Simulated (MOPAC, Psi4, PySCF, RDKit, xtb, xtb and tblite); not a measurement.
Two geometries of SMILES C=CCC, relaxed at GFN2-xTB with one dihedral held; other torsions can differ between them too.

Structure A

```
12

C      1.9819     0.0422    -0.0654
C      0.8202    -0.1605     0.5274
C     -0.4395    -0.5504    -0.1908
C     -1.6215    -0.7137     0.7569
H      2.8640     0.3207     0.4852
H      2.0996    -0.0631    -1.1319
H      0.7341    -0.0471     1.6001
H     -0.6754     0.2098    -0.9412
H     -0.2710    -1.4875    -0.7294
H     -2.5164    -0.9972     0.2072
H     -1.8226     0.2188     1.2803
H     -1.4147    -1.4856     1.4954
```

Structure B

```
12

C     -1.9623     0.0583    -0.0734
C     -0.8075    -0.1909     0.5151
C      0.4416    -0.5714    -0.2249
C      1.0565     0.6436    -0.9229
H     -2.8336     0.3648     0.4799
H     -2.0900    -0.0528    -1.1382
H     -0.7090    -0.0639     1.5852
H      0.2038    -1.3239    -0.9810
H      1.1689    -1.0013     0.4653
H      1.9603     0.3580    -1.4566
H      0.3513     1.0679    -1.6330
H      1.3124     1.4111    -0.1953
```

**Question.** Which is lower in energy at the level DF-MP2 (frozen core)/cc-pVTZ // GFN2-xTB run with Psi4, and by how much?

**Answer.** B is lower, by 0.63 kcal/mol (dihedral C1–C2–C3–C4: 180° in A, 75° in B).

E(B) − E(A) in kcal/mol at the other levels, on the same two geometries: GFN2-xTB (xtb and tblite) 0.00; MMFF94 // GFN2-xTB (RDKit) -0.58; B3LYP/def2-TZVP // GFN2-xTB (Psi4) -0.07; B3LYP-D3(BJ)/def2-TZVP // GFN2-xTB (Psi4) -0.31; PBE/def2-TZVP // GFN2-xTB (Psi4) -0.11; PBE-D3(BJ)/def2-TZVP // GFN2-xTB (Psi4) -0.25; wB97X-D/def2-TZVP // GFN2-xTB (Psi4) -0.24; HF/cc-pVTZ // GFN2-xTB (Psi4) -0.04; UFF // GFN2-xTB (RDKit) 0.02; AM1, restricted, heats of formation // GFN2-xTB (MOPAC) 0.78; PM6, restricted, heats of formation // GFN2-xTB (MOPAC) 0.75; GFN1-xTB // GFN2-xTB (xtb) -0.39; restricted B3LYP/6-31G*, spherical d // GFN2-xTB (PySCF) -0.27; restricted B3LYP/LANL2DZ // GFN2-xTB (PySCF) 0.20; restricted B3LYP/3-21G // GFN2-xTB (PySCF) -0.61; restricted Hartree-Fock/6-31G*, spherical d // GFN2-xTB (PySCF) -0.20.
